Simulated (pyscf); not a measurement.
7 gas-phase steps of one pattern: 1,1-elimination on the singlet surface, As–Si + H–Si or Ge–H + Ge–N or Ge–H + Ge–P or Ge–H + Ge–Sb or H–Si + N–Si or H–Si + P–Si broken and As–H or H–N or H–P or H–Sb formed. Single points on ωB97X-D3(BJ)/def2-SVP structures (PySCF, gas phase). Electronic energies in kJ/mol, between the relaxed ends of the descent from the saddle (adducts or complexes of the species named), with the reactant end as zero; ΔE‡ and ΔE at ωB97X-D3(BJ)/def2-TZVP. Rows were drawn at random from the steps of this pattern with a verified saddle, stable references and a bound adduct at one end at least.

```csv
row,step,ΔE,ΔE‡
1,H₂N–GeH₃ → GeH₂ [singlet] + NH₃,+61.6,264.5
2,H₂P–GeH₃ → PH₃ + GeH₂ [singlet],+100.1,289.6
3,H₂N–SiH(F)–F → F–Si:–F [singlet] + NH₃,+146.0,334.3
4,H₂N–SiH₂–F → F–SiH: [singlet] + NH₃,+176.6,335.8
5,H₃Ge–SbH₂ → SbH₃ + GeH₂ [singlet],+188.3,?
6,H₃Si–AsH₂ -> AsH₃ + SiH₂ [singlet],+236.7,238.3
7,H₃Si–PH–GeH₃ → H₂P–GeH₃ + SiH₂ [singlet],+251.1,279.9
```

Q: From a straight line through the complete rows, estimate the missing barrier and say how far the line can be trusted.

A: Over the 6 complete rows the means are +162.0 (ΔE) and 290.4 (ΔE‡); least squares gives b = -0.08 and a = 303.4 kJ/mol, with residuals of 34.9 kJ/mol (root mean square; largest 46.5, row 4). For row 5: 303.4 + -0.08 × (+188.3) = 288.3 kJ/mol. The computed barrier is 194.7 kJ/mol, 93.6 under the line. The scatter is large against the spread of the barriers, so the line says little here. Each barrier is that of the saddle found. Elements up to Kr have no core potential and no relativistic terms here. Elements past Kr carry the def2 core potentials, without spin-orbit coupling.
